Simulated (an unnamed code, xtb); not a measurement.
Bond length: GFN2-xTB against CCSD(T) for 6 species with N–H bonds (Å; each level at its own relaxed geometries; xtb for GFN2-xTB; the unnamed code for the rest; where no basis is named, def2-TZVP; correlated levels with the program's default frozen cores; DFT functionals carry a dispersion term only where D3 is named).

```csv
species,quantity,GFN2-xTB
"methylamine, singlet",mean N–H bond,1.015
"iminoborane, singlet",mean N–H bond,0.990
"ammonium, singlet",mean N–H bond,1.030
"[BH3N]+, singlet",mean N–H bond,1.026
"ammonia, singlet",mean N–H bond,1.013
"[CH2N]+, singlet",mean N–H bond,1.016
```

Task: In which direction, and by how much, should these GFN2-xTB values differ from CCSD(T)?

Result: Over these rows GFN2-xTB lies above CCSD(T) in 2 and below it in 4. Mean signed difference -0.000 Å (median -0.002), mean absolute 0.003 Å. Range: -0.005 (iminoborane, singlet) to +0.004 (ammonium, singlet); nearest: methylamine, singlet. Mean absolute difference of the other levels: MP2 0.001. Closest to frozen-core CCSD(T)/def2-TZVP on these rows: MP2 (levels within 20 % of the best count alike); MP2 shares the basis and frozen core of the reference.

| species | quantity | GFN2-xTB | MP2 | CCSD(T) | GFN2-xTB − CCSD(T) |
|---|---|---|---|---|---|
| methylamine, singlet | mean N–H bond | 1.015 | 1.013 | 1.016 | -0.001 |
| iminoborane, singlet | mean N–H bond | 0.990 | 0.994 | 0.994 | -0.005 |
| ammonium, singlet | mean N–H bond | 1.030 | 1.024 | 1.026 | +0.004 |
| [BH3N]+, singlet | mean N–H bond | 1.026 | 1.021 | 1.022 | +0.004 |
| ammonia, singlet | mean N–H bond | 1.013 | 1.013 | 1.016 | -0.003 |
| [CH2N]+, singlet | mean N–H bond | 1.016 | 1.017 | 1.017 | -0.002 |

CCSD(T) is a level with limits of its own, so these are differences from it and not errors. How the rows were picked: each rests on the lowest structure that CCSD(T) found for a species, here main-group singlets alone whose bonds of this kind lie within 0.06 Å of each other, and only if it has the bonds drawn (isomer and cluster sets apart). 6 such values of this class stand on points that pass the checks (modes over 15 cm⁻¹, clear bonding, no singlet with degenerate open orbitals and, where defined, T1 under 0.022 for singlets or 0.03 for open shells and <S²> within 0.1 of the pure value); d metals and atoms beyond krypton are not taken. For 6 of them GFN2-xTB reaches like points (same bonds, angles within 12°, torsions within 30°, angle sums at three-coordinate atoms within 8°) that pass too. All of them are shown. Differences are taken before rounding.
